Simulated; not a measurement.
Input file for the program: U-CCSD(T)/cc-pVTZ on BF3 (SMILES FB(F)F), a point of a bond scan (R = 1.579 Å).

Input:
```yaml
crystal:
  periodic: [false, false, false]
  atoms:
    - {symbol: F, position_ang: [1.41743212, -0.69206713, 0.06659464]}
    - {symbol: B, position_ang: [0.00000000, 0.00000000, -0.00000000]}
    - {symbol: F, position_ang: [-1.08952367, -0.73571051, -0.05074311]}
    - {symbol: F, position_ang: [-0.09166976, 1.31243313, -0.00475242]}
basis:
  gaussian:
    orbitals: cc-pVTZ
correlation: {method: ccsd_t, electrons: outside_noble_gas}
scf: {omitted_lower_state_checks: [cluster_reference]}
magnetization: {spin_polarized: true, initial_magnetization: 0}
```

Program output:

```
WARN dft: RAYON_NUM_THREADS=2 ignored (pool sized by the plan → 2); use --threads N
Functional definition: HF
these checks for a lower state are left out or cut short: cluster_reference
integrals: 0.30 GiB planned
754 factors; integrals over basis functions are off by at most 1.7e-3 eV
mean field: 0.32 GiB planned
mean field evaluation 1: about -8794.1997 eV, gradient 2.8e1 eV
mean field evaluation 2: about -8794.2019 eV, gradient 2.8e1 eV
mean field evaluation 4: about -8796.8117 eV, gradient 1.6e0 eV
mean field evaluation 8: about -8796.8263 eV, gradient 1.7e-4 eV
mean field -8796.82632905 eV, -323.2774048895 hartree, gradient 2.3e-6 eV, S^2 0.000000; 0 other end points of the search recorded, 0 dependent functions left out
4 core orbitals not correlated
reference -8796.82632905 eV, -323.2774048895 hartree; 12, 12 occupied and 104, 104 virtual orbitals, 754 factors
second order -23.17728241 eV of doubles, -0.00000000 eV of singles
coupled cluster: 0.85 GiB planned
cycle   1  -22.56499236 eV  change    6.1e-1 eV  update   9.9e-2
cycle   2  -23.01694968 eV  change   -4.5e-1 eV  update   2.9e-2
cycle   3  -23.12017215 eV  change   -1.0e-1 eV  update   1.4e-2
cycle   4  -23.10777783 eV  change    1.2e-2 eV  update   3.4e-3
cycle   5  -23.10343265 eV  change    4.3e-3 eV  update   1.3e-3
cycle   6  -23.10397230 eV  change   -5.4e-4 eV  update   4.3e-4
cycle   7  -23.10403753 eV  change   -6.5e-5 eV  update   1.4e-4
cycle   8  -23.10399551 eV  change    4.2e-5 eV  update   4.1e-5
cycle   9  -23.10400520 eV  change   -9.7e-6 eV  update   1.8e-5
perturbative correction -0.71476564 eV, -0.0262671528 hartree
Total energy: -8820.64509989 eV, -324.1527285730 hartree
Checks for a lower state left out: cluster_reference
```

The calculation finished and met its thresholds.

Cost: very roughly 15 core-seconds.
